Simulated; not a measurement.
Born–Oppenheimer molecular dynamics of CH3NSi (6 atoms, charge 0, multiplicity 1). It starts at the highest image of a converged band. Of that band: Neighbouring images differ by up to 1.7 eV, so the band resolves the path poorly. A vibrational analysis at the climbing image gives one clearly imaginary mode, 1595i cm⁻¹: a first-order saddle point.

Method: RKS PBE0-D4/STO-3G.

- ensemble: NVE (velocity Verlet)
- time step: 0.5 fs
- steps asked: 200
- starting velocities drawn for: 300 K
- seed: 6462

Frames 1 fs apart, positions in Å, forces in eV/Å.

Velocities at 80 fs (Å/ps):

```
C 11.10 28.43 28.17
N -13.37 -0.84 -11.34
Si -0.44 -6.64 -3.40
H 55.84 -131.21 -93.38
H 5.53 12.86 35.25
H 4.51 -23.80 -25.35
```

```xyz
6
Properties=species:S:1:pos:R:3:forces:R:3 time_fs=80 energy_less_start_eV=-2.887 T=5871
C -0.854 -0.914 -0.096 -0.88 -0.19 0.48
N 0.297 -0.983 0.522 -0.44 -0.93 -0.54
Si -0.028 0.777 -0.059 -0.83 -1.07 1.59
H -1.824 -1.646 -0.107 2.72 2.04 -0.49
H 1.150 1.393 -0.703 -0.75 -0.60 -0.13
H -0.281 1.233 1.319 0.18 0.76 -0.93
6
Properties=species:S:1:pos:R:3:forces:R:3 time_fs=81 energy_less_start_eV=-2.693 T=5497
C -0.843 -0.886 -0.068 -3.75 -2.34 -1.55
N 0.284 -0.984 0.510 1.95 -0.94 0.77
Si -0.028 0.770 -0.062 -0.52 -0.44 1.33
H -1.755 -1.766 -0.202 2.93 3.29 0.05
H 1.152 1.403 -0.669 -0.63 -0.60 -0.31
H -0.276 1.213 1.290 0.02 1.03 -0.29
6
Properties=species:S:1:pos:R:3:forces:R:3 time_fs=82 energy_less_start_eV=-2.326 T=4792
C -0.836 -0.860 -0.041 -6.31 -4.03 -3.67
N 0.272 -0.986 0.500 4.58 -0.98 2.15
Si -0.029 0.763 -0.065 -0.24 0.17 0.98
H -1.658 -1.854 -0.297 2.52 4.11 0.62
H 1.148 1.407 -0.637 -0.40 -0.55 -0.52
H -0.270 1.203 1.258 -0.16 1.29 0.44
6
Properties=species:S:1:pos:R:3:forces:R:3 time_fs=83 energy_less_start_eV=-1.949 T=4067
C -0.833 -0.837 -0.017 -8.15 -5.23 -5.42
N 0.263 -0.988 0.490 6.86 -0.99 3.30
Si -0.030 0.756 -0.067 -0.01 0.70 0.74
H -1.537 -1.904 -0.386 1.72 4.50 1.11
H 1.140 1.406 -0.611 -0.11 -0.46 -0.75
H -0.266 1.206 1.230 -0.30 1.48 1.03
6
Properties=species:S:1:pos:R:3:forces:R:3 time_fs=84 energy_less_start_eV=-1.720 T=3627
C -0.837 -0.818 0.003 -8.70 -6.00 -6.49
N 0.259 -0.991 0.483 8.11 -0.82 3.95
Si -0.031 0.750 -0.069 0.13 1.16 0.84
H -1.400 -1.911 -0.464 0.66 4.50 1.43
H 1.132 1.401 -0.592 0.19 -0.34 -0.97
H -0.265 1.222 1.212 -0.38 1.50 1.24
6
Properties=species:S:1:pos:R:3:forces:R:3 time_fs=85 energy_less_start_eV=-1.703 T=3592
C -0.848 -0.804 0.017 -7.67 -6.26 -6.72
N 0.261 -0.995 0.478 8.01 -0.38 4.04
Si -0.032 0.744 -0.071 0.19 1.58 1.35
H -1.256 -1.875 -0.528 -0.57 3.99 1.49
H 1.125 1.392 -0.582 0.42 -0.24 -1.13
H -0.268 1.253 1.206 -0.37 1.31 0.96
6
Properties=species:S:1:pos:R:3:forces:R:3 time_fs=86 energy_less_start_eV=-1.800 T=3772
C -0.865 -0.795 0.026 -5.37 -5.72 -6.07
N 0.267 -0.999 0.477 6.76 0.26 3.74
Si -0.032 0.738 -0.072 0.24 1.97 2.11
H -1.118 -1.801 -0.579 -1.87 2.76 1.09
H 1.122 1.381 -0.582 0.51 -0.19 -1.21
H -0.274 1.296 1.208 -0.28 0.92 0.34
6
Properties=species:S:1:pos:R:3:forces:R:3 time_fs=87 energy_less_start_eV=-1.806 T=3780
C -0.887 -0.790 0.031 -2.59 -4.12 -4.52
N 0.279 -1.003 0.478 4.89 0.89 3.23
Si -0.033 0.733 -0.073 0.34 2.33 2.86
H -0.998 -1.701 -0.620 -2.93 0.68 -0.03
H 1.123 1.368 -0.595 0.44 -0.21 -1.18
H -0.283 1.347 1.214 -0.14 0.43 -0.37
6
Properties=species:S:1:pos:R:3:forces:R:3 time_fs=88 energy_less_start_eV=-1.608 T=3405
C -0.910 -0.789 0.032 -0.23 -1.98 -2.34
N 0.294 -1.006 0.481 2.87 1.33 2.64
Si -0.033 0.729 -0.072 0.51 2.67 3.42
H -0.905 -1.595 -0.661 -3.36 -1.70 -1.71
H 1.129 1.353 -0.618 0.20 -0.29 -1.05
H -0.293 1.403 1.216 0.01 -0.04 -0.96
6
Properties=species:S:1:pos:R:3:forces:R:3 time_fs=89 energy_less_start_eV=-1.378 T=2969
C -0.934 -0.789 0.030 1.45 -0.82 -0.80
N 0.310 -1.008 0.486 0.95 1.54 1.97
Si -0.034 0.725 -0.071 0.75 2.96 3.69
H -0.845 -1.505 -0.718 -3.17 -2.88 -2.71
H 1.137 1.336 -0.652 -0.12 -0.39 -0.83
H -0.302 1.459 1.210 0.14 -0.40 -1.32
6
Properties=species:S:1:pos:R:3:forces:R:3 time_fs=90 energy_less_start_eV=-1.311 T=2834
C -0.956 -0.790 0.028 2.87 -1.26 -1.04
N 0.328 -1.010 0.492 -0.74 1.55 1.24
Si -0.034 0.723 -0.068 1.00 3.12 3.66
H -0.814 -1.441 -0.800 -2.90 -2.30 -1.84
H 1.143 1.314 -0.693 -0.46 -0.48 -0.58
H -0.311 1.511 1.190 0.23 -0.62 -1.43
6
Properties=species:S:1:pos:R:3:forces:R:3 time_fs=91 energy_less_start_eV=-1.289 T=2787
C -0.977 -0.793 0.026 4.19 -2.10 -2.38
N 0.345 -1.010 0.499 -2.15 1.46 0.50
Si -0.034 0.722 -0.064 1.19 3.01 3.35
H -0.812 -1.399 -0.899 -2.75 -1.17 0.15
H 1.146 1.288 -0.740 -0.75 -0.52 -0.32
H -0.318 1.557 1.157 0.28 -0.67 -1.30
```

Of the whole run (100 fs, mean temperature of the second half 3647 K): The conserved energy stayed within 1.9 meV per atom of its start (net change -0.58 meV per atom), so the integration is sound. The kinetic energy rose, since the run started high on the potential surface and went downhill. A run of 0.1 ps of so small a system gives no equilibrium averages. The orbitals stay closed-shell, which can raise the energy where a bond breaks towards radicals; this wasn't checked here. Limits of this set-up: minimal basis.

Run time: 2.4 min on 1 thread of Arm Neoverse V2 (shared host), peak memory 0.076 GiB.
